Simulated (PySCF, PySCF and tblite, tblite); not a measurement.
# C3H4OS: a path driven as rotation about a bond, and NMR exchange

Aim: the barrier and rate of rotation about a bond in C3H4OS (`O=C/C=C\S`), and what it does to NMR lines.

Computed with tblite 0.8.0 (tight binding) and PySCF 2.14.0 (DFT, with response routines of our own); each step states its level. Atoms count from 0 throughout.

## 1. The starting structure

9 atoms, charge 0, multiplicity 1; geometry from: force field or distance geometry start.

Bonds of the start (Å): C1–C2 1.48, C1–H5 1.10, C2–C3 1.34, C2–H6 1.09, C3–H7 1.09, C3–S4 1.74, O0–C1 1.23, S4–H8 1.35.

## 2. GFN2-xTB relaxation, start minimum

What the job is given:

```
{"job": {"xc": "GFN2-xTB", "basis": "xTB", "kind": "relax"}, "charge": 0, "multiplicity": 1}
O      0.574800    -1.711200    -0.467700
C      1.003200    -0.578000    -0.659100
C      0.371000     0.661000    -0.166900
C     -0.780500     0.781500     0.513800
S     -1.803200    -0.518800     1.048200
H      1.943700    -0.418300    -1.204000
H      0.906900     1.570200    -0.434400
H     -1.110800     1.774700     0.801900
H     -1.091500    -1.555100     0.543000
```

The run is started by

```sh
$ OMP_NUM_THREADS=1 python ens_run.py task.json out
```

This one command runs the whole study; its stages follow in the order run.

Standard output:

```text
step      E/eV     max force
  0    -427.78986    1.259
  1    -427.81629    0.740
  2    -427.82946    0.408
  3    -427.83959    0.324
  4    -427.84644    0.291
  5    -427.84944    0.187
  6    -427.85319    0.167
  7    -427.85553    0.166
  8    -427.85817    0.191
  9    -427.86184    0.212
 10    -427.86634    0.223
 11    -427.86993    0.184
 12    -427.87187    0.127
 13    -427.87281    0.102
 14    -427.87353    0.097
 15    -427.87395    0.054
 16    -427.87410    0.033
 17    -427.87417    0.025
 18    -427.87422    0.019
 19    -427.87425    0.015
 20    -427.87426    0.013
 21    -427.87427    0.009
 22    -427.87428    0.008
 23    -427.87428    0.006
 24    -427.87428    0.004
 25    -427.87429    0.004
 26    -427.87429    0.003
 27    -427.87429    0.002
```

The energy fell by 0.084 eV, and the atoms moved 0.08 Å (root mean square).

## 3. Relaxed scan, rotation

What the job is given:

```
{"job": {"xc": "GFN2-xTB", "basis": "xTB", "coordinate": [["t", [2, 3, 4, 8], 0.5], ["t", [7, 3, 4, 8], 0.5]], "kind": "drive"}, "charge": 0, "multiplicity": 1}
O      0.496643    -1.692163    -0.424593
C      0.957130    -0.573363    -0.620868
C      0.381554     0.664859    -0.183255
C     -0.773242     0.767333     0.520295
S     -1.765182    -0.534611     1.023150
H      1.899947    -0.470292    -1.182414
H      0.913459     1.568502    -0.437854
H     -1.150183     1.735536     0.818159
H     -0.946565    -1.459808     0.462201
```

Standard output:

```text
point  coordinate     E/eV
  0    104.200     -427.83070
  1    118.700     -427.71402
  2    133.700     -427.56521
  3    148.800     -427.41843
  4    164.100     -427.29009
  5    179.700     -427.21350
  6    195.300     -427.21646
  7    211.000     -427.32360
  8    226.100     -427.44601
  9    241.000     -427.56665
 10    255.600     -427.65503
 11    270.000     -427.68664
```

The highest point is number 5, 14.2 kcal/mol above the first.

## 4. Nudged elastic band, leg 1

Changed since step 3:

```diff
@@ -1,2 +1,2 @@
-{"job": {"xc": "GFN2-xTB", "basis": "xTB", "coordinate": [["t", [2, 3, 4, 8], 0.5], ["t", [7, 3, 4, 8], 0.5]], "kind": "drive"}, "charge": 0, "multiplicity": 1}
+{"job": {"xc": "GFN2-xTB", "basis": "xTB", "kind": "neb"}, "charge": 0, "multiplicity": 1}
 O      0.496643    -1.692163    -0.424593
```

Standard output:

```text
image   E - E0 / eV
  0       0.0000
  1       0.1944
  2       0.5491
  3       0.6677
  4       0.4441
  5       0.2059
  6       0.1876
```

The highest point is number 3, 15.4 kcal/mol above the first.

## 5. Saddle search, leg 1

What the job is given:

```
{"job": {"xc": "GFN2-xTB", "basis": "xTB", "kind": "saddle"}, "charge": 0, "multiplicity": 1}
O      0.817737    -1.682419    -0.619759
C      1.071137    -0.529601    -0.839544
C      0.464702     0.633232    -0.171212
C     -0.719082     0.636195     0.435110
S     -1.867394    -0.726628     0.398876
H      1.846312    -0.242880    -1.578109
H      1.057871     1.538328    -0.182052
H     -1.099902     1.520231     0.928770
H     -1.571379    -1.146458     1.627920
```

Standard output:

```text
step      E/eV     max force
  0    -427.20655   0.0427
  1    -427.20549   0.0251
  2    -427.20553   0.0133
  3    -427.20554   0.0000
lowest wavenumbers (cm-1): -432.6 89.7 150.0 285.1 380.4 639.0
```

Point group C1; 1 imaginary mode, 433i cm⁻¹, carried by H8. Steps downhill from it reached both ends.

## 6. Shieldings, start: CAM-B3LYP/pcSseg-1

What the job is given:

```
{"job": {"kind": "nmr", "xc": "CAM-B3LYP", "basis": "pcSseg-1", "pop": false}, "charge": 0, "multiplicity": 1}
O      0.496643    -1.692163    -0.424593
C      0.957130    -0.573363    -0.620868
C      0.381554     0.664859    -0.183255
C     -0.773242     0.767333     0.520295
S     -1.765182    -0.534611     1.023150
H      1.899947    -0.470292    -1.182414
H      0.913459     1.568502    -0.437854
H     -1.150183     1.735536     0.818159
H     -0.946565    -1.459808     0.462201
```

Standard output:

```text
coarse grid: 8448 points
cycle   1  E = -589.8205646022  dE =  8.769e-01  |g| = 7.797e-01  |ddm| = 2.780e+00
cycle   2  E = -589.5794926029  dE =  2.411e-01  |g| = 1.389e+00  |ddm| = 1.747e+00
cycle   3  E = -589.9432382109  dE = -3.637e-01  |g| = 7.604e-02  |ddm| = 1.249e+00
cycle   4  E = -589.9444978790  dE = -1.260e-03  |g| = 4.139e-02  |ddm| = 1.012e-01
cycle   5  E = -589.9448805241  dE = -3.826e-04  |g| = 9.951e-03  |ddm| = 4.070e-02
cycle   6  E = -589.9449092520  dE = -2.873e-05  |g| = 4.294e-03  |ddm| = 1.476e-02
cycle   7  E = -589.9449160277  dE = -6.776e-06  |g| = 1.869e-03  |ddm| = 6.233e-03
final grid: 78072 points
cycle   8  E = -589.9945916465  dE = -1.412e-05  |g| = 4.030e-03  |ddm| = 1.253e-02
cycle   9  E = -589.9945880241  dE =  3.622e-06  |g| = 6.051e-03  |ddm| = 6.897e-03
cycle  10  E = -589.9945952841  dE = -7.260e-06  |g| = 6.125e-04  |ddm| = 4.539e-03
cycle  11  E = -589.9945953601  dE = -7.603e-08  |g| = 1.982e-04  |ddm| = 6.027e-04
cycle  12  E = -589.9945953748  dE = -1.462e-08  |g| = 9.653e-05  |ddm| = 3.167e-04
cycle  13  E = -589.9945953784  dE = -3.646e-09  |g| = 2.592e-05  |ddm| = 1.575e-04
cycle  14  E = -589.9945953789  dE = -4.693e-10  |g| = 1.513e-05  |ddm| = 7.258e-05
converged SCF energy = -589.9945953789

GIAO shielding tensors (ppm)
atom      isotropic    diamagn.    paramagn.     s11        s22        s33       span
  0 O     -249.646     402.812    -652.458   -747.070   -352.780    350.913   1097.982
  1 C      -17.650     245.769    -263.419   -106.774    -41.302     95.125    201.899
  2 C       61.782     258.395    -196.612    -56.157     81.252    160.252    216.409
  3 C       10.947     257.233    -246.286   -115.519     -8.202    156.562    272.082
  4 S      484.245    1056.453    -572.208    110.681    621.249    720.804    610.122
  5 H       21.988      27.819      -5.831     19.285     22.751     23.929      4.644
  6 H       25.591      32.118      -6.527     22.426     25.142     29.207      6.781
  7 H       24.097      30.200      -6.103     21.873     21.917     28.502      6.629
  8 H       18.687      27.339      -8.651      7.094     16.435     32.533     25.439
```

It took 8.3 s on 1 thread of INTEL XEON PLATINUM 8581C at 2.10GHz, shared host; peak memory 0.53 GiB.

Key values: HOMO -8.26 eV, LUMO -1.01 eV; dipole 2.48 D.

## 7. Shieldings, saddle of leg 1: CAM-B3LYP/pcSseg-1

What the job is given:

```
{"job": {"kind": "nmr", "xc": "CAM-B3LYP", "basis": "pcSseg-1", "pop": false}, "charge": 0, "multiplicity": 1}
O      0.816705    -1.682540    -0.599233
C      1.066078    -0.531509    -0.830892
C      0.470449     0.634531    -0.158072
C     -0.721115     0.644435     0.431842
S     -1.871056    -0.718946     0.396162
H      1.819876    -0.248491    -1.592780
H      1.069290     1.535943    -0.165440
H     -1.109992     1.532091     0.912045
H     -1.540234    -1.165515     1.606368
```

Standard output:

```text
coarse grid: 8448 points
cycle   1  E = -589.7771378963  dE =  8.208e-01  |g| = 8.261e-01  |ddm| = 2.774e+00
cycle   2  E = -589.5155201083  dE =  2.616e-01  |g| = 1.473e+00  |ddm| = 2.072e+00
cycle   3  E = -589.9228195548  dE = -4.073e-01  |g| = 7.012e-02  |ddm| = 1.432e+00
cycle   4  E = -589.9236938796  dE = -8.743e-04  |g| = 4.967e-02  |ddm| = 1.077e-01
cycle   5  E = -589.9242375677  dE = -5.437e-04  |g| = 1.558e-02  |ddm| = 4.528e-02
cycle   6  E = -589.9242957700  dE = -5.820e-05  |g| = 4.594e-03  |ddm| = 1.806e-02
cycle   7  E = -589.9243024097  dE = -6.640e-06  |g| = 1.590e-03  |ddm| = 7.572e-03
final grid: 78072 points
cycle   8  E = -589.9744235346  dE = -1.343e-05  |g| = 3.734e-03  |ddm| = 1.044e-02
cycle   9  E = -589.9744212195  dE =  2.315e-06  |g| = 5.241e-03  |ddm| = 6.379e-03
cycle  10  E = -589.9744266855  dE = -5.466e-06  |g| = 6.633e-04  |ddm| = 4.132e-03
cycle  11  E = -589.9744267695  dE = -8.392e-08  |g| = 1.635e-04  |ddm| = 5.583e-04
cycle  12  E = -589.9744267771  dE = -7.675e-09  |g| = 8.296e-05  |ddm| = 2.557e-04
cycle  13  E = -589.9744267794  dE = -2.220e-09  |g| = 2.452e-05  |ddm| = 1.136e-04
cycle  14  E = -589.9744267798  dE = -4.360e-10  |g| = 1.129e-05  |ddm| = 5.754e-05
converged SCF energy = -589.9744267798

GIAO shielding tensors (ppm)
atom      isotropic    diamagn.    paramagn.     s11        s22        s33       span
  0 O     -412.937     402.276    -815.214  -1155.091   -466.544    382.824   1537.915
  1 C      -11.220     244.607    -255.828   -102.874    -24.712     93.925    196.800
  2 C       36.470     260.035    -223.566    -83.341     57.350    135.400    218.741
  3 C       38.779     255.730    -216.951    -63.223     23.370    156.189    219.412
  4 S      553.460    1055.389    -501.929    438.660    463.436    758.284    319.624
  5 H       21.787      27.141      -5.354     19.650     21.380     24.330      4.680
  6 H       24.958      31.971      -7.013     20.879     25.314     28.681      7.802
  7 H       24.702      30.694      -5.992     20.448     23.982     29.676      9.228
  8 H       29.330      29.479      -0.149     22.315     27.019     38.656     16.341
```

Wall time 11 s (1 thread of INTEL XEON PLATINUM 8581C at 2.10GHz, shared host); peak memory 0.54 GiB.

Key values: HOMO -8.14 eV, LUMO -0.95 eV; dipole 3.07 D.

Orbitals, density, ELF and potential are computed afterwards from the orbital file.

Frontier orbitals at CAM-B3LYP/pcSseg-1, with the share of their density that lies nearest to each atom:

```csv
orbital,energy (eV),lies on
HOMO,-8.14,S4 60 %; O0 18 %; H8 7 %
LUMO,-0.95,"C1, C3 about 23 % each; O0 19 %; C2 14 %"
```

ELF in a plane through or near 6 of the atoms.

Ten even steps from '0' (0.00) to '9' (1.00):
```
0000000000000000000000000000
0000000000000000000000000000
0000000000000000000000000000
0000000000120000001000000000
0000000007995100489720000000
0000000039999401899980000000
0000000029999512999970000000
0000000004996565899720000000
0000056301547384546100000000
0000599984782385155223320000
0001799992266213775666431000
0000599982443001653686421000
0000022226877401776886310000
0000000037348711677774100000
0000000368888710354321000000
0000000368886400132000000000
0000000024442100000000000000
0000000000000000000000000000
0000000000000000000000000000
0000000000000000000000000000
```
The map spans 10.0 Å across and 8.5 Å up, centred on the molecule. Atoms in the plane (x, y in Å): O0 (-1.0, -1.7), C1 (-1.4, -0.5), C2 (-0.5, 0.7), C3 (0.8, 0.6), H5 (-2.4, -0.2), H7 (1.5, 1.5).

log10 of the density (e/Å³) in the same plane.

Ten even steps from '0' (-4.0) to '9' (1.7):
```
0000000000000000000000000000
0000000000000000000000000000
0000000001111111111100000000
0000000112333222222210000000
0000000123444433444331100000
0000001234565544555442100000
0000012345676656676543200000
0001123345677767777543211000
0012234455679877976543321000
0012345666777777776554432100
0013456777876656666665433210
0012345667876555667766543210
0012244567877655667765533210
0001223457897655566665432100
0000123456787654455554322000
0000012445665543344433211000
0000001334444432233222100000
0000000123332211111110000000
0000000001110000000000000000
0000000000000000000000000000
```
The map spans 10.0 Å across and 8.5 Å up, centred on the molecule. Atoms in the plane (x, y in Å): O0 (-1.0, -1.7), C1 (-1.4, -0.5), C2 (-0.5, 0.7), C3 (0.8, 0.6), H5 (-2.4, -0.2), H7 (1.5, 1.5).

On the surface of density 0.002 e/bohr³ the electrostatic potential runs from -1.69 V near O0 to 1.29 V near H6.

## 8. Shieldings, end: CAM-B3LYP/pcSseg-1

What the job is given:

```
{"job": {"kind": "nmr", "xc": "CAM-B3LYP", "basis": "pcSseg-1", "pop": false}, "charge": 0, "multiplicity": 1}
O      0.603090    -1.569796    -0.803959
C      1.076972    -0.454408    -0.924854
C      0.521971     0.684631    -0.247031
C     -0.557056     0.476366     0.537803
S     -1.236887    -1.097631     0.714564
H      1.956197    -0.277190    -1.564569
H      0.958373     1.661276    -0.368908
H     -1.034922     1.273234     1.080908
H     -2.219802    -0.688301     1.558941
```

Standard output:

```text
coarse grid: 8448 points
cycle   1  E = -589.7912126968  dE =  9.179e-01  |g| = 8.236e-01  |ddm| = 2.794e+00
cycle   2  E = -589.4845035937  dE =  3.067e-01  |g| = 1.519e+00  |ddm| = 2.118e+00
cycle   3  E = -589.9342954581  dE = -4.498e-01  |g| = 7.634e-02  |ddm| = 1.523e+00
cycle   4  E = -589.9353654447  dE = -1.070e-03  |g| = 4.916e-02  |ddm| = 1.123e-01
cycle   5  E = -589.9359097351  dE = -5.443e-04  |g| = 1.228e-02  |ddm| = 4.371e-02
cycle   6  E = -589.9359489510  dE = -3.922e-05  |g| = 4.851e-03  |ddm| = 1.537e-02
cycle   7  E = -589.9359574730  dE = -8.522e-06  |g| = 1.965e-03  |ddm| = 7.543e-03
final grid: 78072 points
cycle   8  E = -589.9863553062  dE = -1.173e-05  |g| = 4.316e-03  |ddm| = 1.055e-02
cycle   9  E = -589.9863511291  dE =  4.177e-06  |g| = 6.486e-03  |ddm| = 6.994e-03
cycle  10  E = -589.9863593648  dE = -8.236e-06  |g| = 6.812e-04  |ddm| = 4.725e-03
cycle  11  E = -589.9863594577  dE = -9.287e-08  |g| = 1.630e-04  |ddm| = 6.015e-04
cycle  12  E = -589.9863594680  dE = -1.033e-08  |g| = 8.660e-05  |ddm| = 2.939e-04
cycle  13  E = -589.9863594708  dE = -2.812e-09  |g| = 2.336e-05  |ddm| = 1.398e-04
cycle  14  E = -589.9863594712  dE = -3.433e-10  |g| = 1.214e-05  |ddm| = 5.685e-05
converged SCF energy = -589.9863594712

GIAO shielding tensors (ppm)
atom      isotropic    diamagn.    paramagn.     s11        s22        s33       span
  0 O     -320.507     405.184    -725.691   -924.498   -397.424    360.402   1284.900
  1 C      -12.402     245.315    -257.716   -100.717    -35.121     98.634    199.351
  2 C       59.590     256.960    -197.370    -53.613     75.908    156.476    210.089
  3 C       18.748     258.128    -239.379   -100.803     -4.712    161.761    262.564
  4 S      402.215    1053.912    -651.697    137.086    486.594    582.965    445.879
  5 H       21.837      27.418      -5.582     19.377     22.112     24.022      4.645
  6 H       25.244      31.923      -6.679     22.038     24.965     28.729      6.691
  7 H       24.058      31.346      -7.288     21.342     21.607     29.225      7.883
  8 H       27.720      28.697      -0.977     21.086     26.427     35.648     14.562
```

It took 8 s on 1 thread of INTEL XEON PLATINUM 8581C at 2.10GHz, shared host; peak memory 0.54 GiB.

This run: HOMO -8.26 eV, LUMO -0.67 eV; dipole 3.27 D.

## 9. Kinetics and line shapes

What the job is given:

```
{"job": {"smiles": "O=CC=CS", "charge": 0, "mult": 1, "motion": "rotation", "what": "enol ether", "atoms": [3, 4], "drives": [{"terms": [["t", [2, 3, 4, 8], 0.5], ["t", [7, 3, 4, 8], 0.5]], "by": 180, "n": 12}], "study": "path", "level": {"kind": "nmr", "xc": "CAM-B3LYP", "basis": "pcSseg-1"}, "fields": [90, 300, 500], "first": 4, "seed": 636, "kind": "path"}, "charge": 0, "multiplicity": 1}
O      0.496643    -1.692163    -0.424593
C      0.957130    -0.573363    -0.620868
C      0.381554     0.664859    -0.183255
C     -0.773242     0.767333     0.520295
S     -1.765182    -0.534611     1.023150
H      1.899947    -0.470292    -1.182414
H      0.913459     1.568502    -0.437854
H     -1.150183     1.735536     0.818159
H     -0.946565    -1.459808     0.462201
```

Standard output:

```text
stationary points (kcal/mol above the start)
  n  kind          group   xTB      DFT    lowest mode
  0  minimum      Cs       0.00     0.00     210.7
  1  saddle       C1      15.42    12.74    -432.6
  2  minimum      Cs       4.33     5.23     187.4

GFN2-xTB energies: T/K, barrier G, reaction G (kcal/mol), k forward, k back (1/s)
 150.00    14.05     4.40    2.1e-08     0.0548
 200.00    13.96     4.40    0.00467        297
 250.00    13.86     4.39       7.89   5.38e+04
 298.15    13.78     4.37        982   1.58e+06
 350.00    13.70     4.36   4.07e+04   2.15e+07
 400.00    13.63     4.35   5.95e+05   1.41e+08
 500.00    13.52     4.32   2.56e+07   1.98e+09

CAM-B3LYP/pcSseg-1 + D3(BJ) energies: T/K, barrier G, reaction G (kcal/mol), k forward, k back (1/s)
 150.00    11.37     5.30   0.000168   8.97e+03
 200.00    11.28     5.30       3.95   2.42e+06
 250.00    11.19     5.29   1.73e+03   7.23e+07
 298.15    11.10     5.27   9.03e+04   6.63e+08
 350.00    11.02     5.26   1.91e+06   3.68e+09
 400.00    10.95     5.25   1.73e+07   1.27e+10
 500.00    10.84     5.22    3.8e+08   7.24e+10
```

Barriers by level (kcal/mol; entropies in cal/(mol K)). Zero-point and thermal terms come from xTB in every row. ΔG‡ leaves symmetry out; the rate counts equivalent paths (a factor of 2); effective ΔG‡, where given, is the barrier that would give that rate by Eyring's equation alone:

```csv
level,ΔE‡,with zero-point,ΔH‡,ΔS‡,ΔG‡ (298 K),ΔE of reaction,k at 298 K (1/s),effective ΔG‡
GFN2-xTB,15.42,14.25,14.48,2.3,13.78,4.33,9.8e+02,13.37
CAM-B3LYP/pcSseg-1 + D3(BJ),12.74,11.57,11.80,2.3,11.10,5.23,9e+04,10.69
```

Sites that the driver pairs across this motion, and where their lines would merge (no couplings; faster rotations or exchange between molecules can average them sooner):

```csv
nucleus,sites: shielding (ppm),proton frequency (MHz),spread (Hz),coalescence (K),lines at 298 K
17O,O0: -249.6; O0 (end): -320.5,500,4805,not given,–
1H,H8: 18.69; H8 (end): 27.72,500,4517,not given,–
13C,C3: 10.9; C3 (end): 18.7,500,981,not given,–
13C,C1: -17.6; C1 (end): -12.4,500,660,not given,–
13C,C2: 61.8; C2 (end): 59.6,500,276,not given,–
1H,H6: 25.59; H6 (end): 25.24,500,174,not given,–
1H,H5: 21.99; H5 (end): 21.84,500,76,not given,–
1H,H7: 24.10; H7 (end): 24.06,500,20,not given,–
```

A dash: the driver gave no coalescence for this row (it judged the minor form too scarce).

Rows that set an atom against itself at the end compare its shielding in the two forms.

Lines of quadrupolar nuclei are broad, so their coalescence could hardly be seen.

## 10. Nudged elastic band, band settings drawn wide

What the job is given:

```
{"job": {"images": 13, "spring": 0.1, "start": "scan", "climb": false, "fmax": 0.03, "method": "GFN2-xTB", "steps": 200, "xc": "GFN2-xTB", "basis": "xTB", "kind": "neb"}, "charge": 0, "multiplicity": 1}
O      0.496643    -1.692163    -0.424593
C      0.957130    -0.573363    -0.620868
C      0.381554     0.664859    -0.183255
C     -0.773242     0.767333     0.520295
S     -1.765182    -0.534611     1.023150
H      1.899947    -0.470292    -1.182414
H      0.913459     1.568502    -0.437854
H     -1.150183     1.735536     0.818159
H     -0.946565    -1.459808     0.462201
```

Standard output:

```text
image   E - E0 / eV
  0       0.0000
  1       0.0471
  2       0.1840
  3       0.3767
  4       0.5612
  5       0.6645
  6       0.6308
  7       0.4865
  8       0.2760
  9       0.1904
 10       0.1885
 11       0.1877
 12       0.1876
```

The highest point is number 5, 15.3 kcal/mol above the first.

[end of part 1 of 2]

Hardware for the timed runs behind this: one thread of Intel Xeon Platinum 8581C. The machines were shared with other jobs.
